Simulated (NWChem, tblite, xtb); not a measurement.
## How methods differ on C2HF3 (SMILES FC=C(F)F)

C2HF3 has 6 atoms, charge 0, and is taken as a singlet. SMILES: `FC=C(F)F`. Geometry: relaxed at PBE0-D4/def2-TZVP.

Quantity: the mean polarisability, in bohr³. The values are calculated.

| level | kind | program | value (bohr³) | CPU time |
| --- | --- | --- | --- | --- |
| GFN2-xTB | semi-empirical | xtb | 29.8 | — |
| GFN0-xTB | semi-empirical | xtb | 29.7 | — |
| GFN1-xTB | semi-empirical | tblite | 14.4 | — |
| CAM-B3LYP/DGauss-DZVP | range-separated hybrid | NWChem | 22.7 | 36 s |
| CAM-B3LYP/LANL2DZ | range-separated hybrid | NWChem | 20.2 | 17 s |
| CAM-B3LYP/MIDI! | range-separated hybrid | NWChem | 20.2 | 18 s |
| CAM-B3LYP/SBKJC-VDZ (core potential) | range-separated hybrid | NWChem | 20.4 | 12 s |
| CAM-B3LYP/MINI | range-separated hybrid | NWChem | 14.6 | 4.5 s |
| CAM-B3LYP/jorge-DZP | range-separated hybrid | NWChem | 21.8 | 47 s |

The values span 14.4 to 29.8 bohr³. Without the sets that lack polarisation functions the rows with a basis span only 20.2 to 22.7 bohr³. CPU times are rough (shared hosts, several kinds of processor): they show what a rung costs within a factor of a few.

Hardware used for the timed runs behind this: one thread of Intel Xeon 6975P-C (Granite Rapids). The machines were shared with other jobs.
